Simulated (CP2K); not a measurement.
# B2NH5 (SMILES BNB): PM6

What is the vertical singlet–triplet gap of B2NH5 at PM6? 

Program for the calculation: CP2K 2026.2.

3 further runs of the same task are left out: 3 set aside as unsound or not needed. Runs told in other sessions of the task aren't counted.

### 1 Starting point

B2NH5: 8 atoms, total charge 0, spin state singlet. SMILES: `BNB`. The shape is that of a PBE0-D4/def2-TZVP optimisation.

Bond lengths: B1–N2 1.417 Å, N2–B3 1.417 Å, B1–H4 1.194 Å, B1–H5 1.197 Å, N2–H6 1.011 Å, B3–H7 1.197 Å, B3–H8 1.194 Å. Angles: B1–N2–B3 125.8°, B1–N2–H6 117.1°, B3–N2–H6 117.1°, N2–B1–H4 118.5°, N2–B1–H5 119.5°, N2–B3–H7 119.4°, N2–B3–H8 118.5°, H4–B1–H5 122.0°, H7–B3–H8 122.0°.

### 2 The energy at PM6

Contents of job.inp:

```
&GLOBAL
  PROJECT_NAME job
  RUN_TYPE ENERGY
  PRINT_LEVEL MEDIUM
&END GLOBAL

&FORCE_EVAL
  METHOD QUICKSTEP
  &DFT
    &QS
      METHOD PM6
      EPS_DEFAULT 1.0E-10
      &SE
        &COULOMB
          CUTOFF [angstrom] 50
          RC_RANGE [angstrom] 0
        &END COULOMB
        &EXCHANGE
          CUTOFF [angstrom] 50
          RC_RANGE [angstrom] 0
        &END EXCHANGE
      &END SE
    &END QS
    &POISSON
      PERIODIC NONE
      POISSON_SOLVER ANALYTIC
    &END POISSON
    &SCF
      SCF_GUESS ATOMIC
      EPS_SCF 1.0E-06
      MAX_SCF 100
      ADDED_MOS 8
      &DIAGONALIZATION
        ALGORITHM STANDARD
      &END DIAGONALIZATION
      &MIXING
        METHOD DIRECT_P_MIXING
        ALPHA 0.4
      &END MIXING
    &END SCF
    &PRINT
      &MOMENTS
        PERIODIC F
        REFERENCE COM
        MAX_MOMENT 1
      &END MOMENTS
      &MO ON
        ENERGIES T
        OCCUPATION_NUMBERS T
        NDIGITS 6
        &EACH
          QS_SCF 0
        &END EACH
        ADD_LAST NUMERIC
      &END MO
      &HIRSHFELD OFF
      &END HIRSHFELD
    &END PRINT
  &END DFT
  &SUBSYS
    &CELL
      ABC 19.1 19.7 18.4
      PERIODIC NONE
    &END CELL
    &COORD
      UNIT bohr
      B     -1.5650712     1.2375816    -1.3101471
      N      0.4913288     0.7137496     0.3227652
      B      1.3137376    -1.7213515     1.0727975
      H     -2.7389690    -0.4939744    -2.1544768
      H     -2.0745413     3.3848774    -1.8029877
      H      1.4569788     2.2100347     1.0138381
      H      3.0832771    -1.9165602     2.4672264
      H      0.2073030    -3.5226385     0.2851597
    &END COORD
    &TOPOLOGY
      &CENTER_COORDINATES
      &END CENTER_COORDINATES
    &END TOPOLOGY
  &END SUBSYS
&END FORCE_EVAL
```

Launch:

```bash
$ OMP_NUM_THREADS=1 cp2k.psmp -i job.inp -o job.out
```

Output:

```text
CP2K| version string:                                       CP2K version 2026.2
[...]
 GLOBAL| Method name                                                        CP2K
[...]
 GLOBAL| Run type                                                         ENERGY
[...]
                             - Atoms:                                          8
[...]
                             - Spherical basis functions:                     17
[...]
 Number of electrons:                                                         16
[...]
     1 P_Mix/Diag. 0.40E+00    0.0     0.72900449        -8.6902540880 -8.69E+00
[...]
    15 DIIS/Diag.  0.83E-07    0.0     0.00000015       -13.1936115970 -2.42E-12
  *** SCF run converged in    15 steps ***
  Core-core repulsion energy [eV]:                            675.18932414908761
  Core Hamiltonian energy [eV]:                              -536.88623465367425
  Two-electron integral energy [eV]:                         -994.63903823407588
  Electronic energy [eV]:                                   -1034.20575377071214
  Total energy [eV]:                                         -359.01642962162458
  Atomic reference energy [eV]:                               358.22554474929115
  Heat of formation [kcal/mol]:                               -18.23823987298289
[...]
 SE_DIPOLE| Moment [Debye]         -0.61019857      -0.94626704      -0.43679328
 SE_DIPOLE| Derivative [a.u.]       0.00000000       0.00000000       0.00000000
 ENERGY| Total FORCE_EVAL ( QS ) energy [hartree]            -13.193611597049422
[...]
```

It took 0.99 s on 1 thread of Intel Xeon Platinum 8259CL at 2.50GHz (Skylake/Cascade Lake), shared host; peak memory 0.22 GiB.

### 3 The triplet

Contents of job.inp:

```
&global
  project_name job
  run_type ENERGY
  print_level MEDIUM
&end

&force_eval
  method Quickstep
  &dft
    charge 0
    multiplicity 3
    spin_polarized T
    &qs
      method PM6
      eps_default 1.0E-10
      &se
        &coulomb
          cutoff [angstrom] 50
          rc_range [angstrom] 0
        &end
        &exchange
          cutoff [angstrom] 50
          rc_range [angstrom] 0
        &end
      &end
    &end
    &poisson
      periodic NONE
      poisson_solver ANALYTIC
    &end
    &scf
      scf_guess ATOMIC
      eps_scf 1.0E-06
      max_scf 100
      added_mos 8
      &diagonalization
        algorithm STANDARD
      &end
      &mixing
        method DIRECT_P_MIXING
        alpha 0.4
      &end
    &end
    &print
      &moments
        periodic F
        reference COM
        max_moment 1
      &end
      &mo ON
        energies T
        occupation_numbers T
        ndigits 6
        &each
          qs_scf 0
        &end
        add_last NUMERIC
      &end
      &hirshfeld OFF
      &end
    &end
  &end
  &subsys
    &cell
      abc [angstrom] 19.1 19.7 18.4
      periodic NONE
    &end
    &coord
      UNIT bohr
      B     -1.5650712     1.2375816    -1.3101471
      N      0.4913288     0.7137496     0.3227652
      B      1.3137376    -1.7213515     1.0727975
      H     -2.7389690    -0.4939744    -2.1544768
      H     -2.0745413     3.3848774    -1.8029877
      H      1.4569788     2.2100347     1.0138381
      H      3.0832771    -1.9165602     2.4672264
      H      0.2073030    -3.5226385     0.2851597
    &end
    &topology
      &center_coordinates
      &end
    &end
  &end
&end
```

Launch:

```bash
$ OMP_NUM_THREADS=1 cp2k.psmp -i job.inp -o job.out
```

Output:

```text
CP2K| version string:                                       CP2K version 2026.2
[...]
 GLOBAL| Method name                                                        CP2K
[...]
 GLOBAL| Run type                                                         ENERGY
[...]
                             - Atoms:                                          8
[...]
                             - Spherical basis functions:                     17
[...]
 Number of electrons:                                                          9
[...]
     1 P_Mix/Diag. 0.40E+00    0.0     0.38481661        -8.6902540880 -8.69E+00
[...]
    80 DIIS/Diag.  0.16E-05    0.0     0.00000096       -12.9487723679 -4.91E-10
  *** SCF run converged in    80 steps ***
  Core-core repulsion energy [eV]:                            675.18932414908761
  Core Hamiltonian energy [eV]:                              -534.43699179167118
  Two-electron integral energy [eV]:                         -986.21269546274777
  Electronic energy [eV]:                                   -1027.54333952304523
  Total energy [eV]:                                         -352.35401537395745
  Atomic reference energy [eV]:                               358.22554474929115
  Heat of formation [kcal/mol]:                               135.40069473405472
[...]
 SE_DIPOLE| Moment [Debye]         -0.21459443      -0.33070421      -0.15280539
 SE_DIPOLE| Derivative [a.u.]       0.00000000       0.00000000       0.00000000
 ENERGY| Total FORCE_EVAL ( QS ) energy [hartree]            -12.948772367894897
[...]
```

Run time: 1.3 s. Hardware: 1 thread of Intel Xeon Platinum 8259CL at 2.50GHz (Skylake/Cascade Lake), shared host; peak memory 0.22 GiB.

### 4 Summary of results

At PM6:

```
                                        quantity           value
                           singlet: total energy    -13.19361 Eh
                          singlet: dipole moment          1.21 D
                            singlet: HOMO energy       -11.10 eV
                            singlet: LUMO energy        -0.30 eV
                          singlet: HOMO–LUMO gap        10.80 eV
                      singlet: heat of formation  -18.2 kcal/mol
                           triplet: total energy    -12.94877 Eh
                          triplet: dipole moment          0.42 D
     triplet: HOMO energy (highest over α and β)        -4.64 eV
                      triplet: heat of formation  135.4 kcal/mol
vertical energy of the triplet above the singlet        6.662 eV
```

In words: At this shape the triplet lies 6.66 eV (154 kcal/mol) above the singlet.
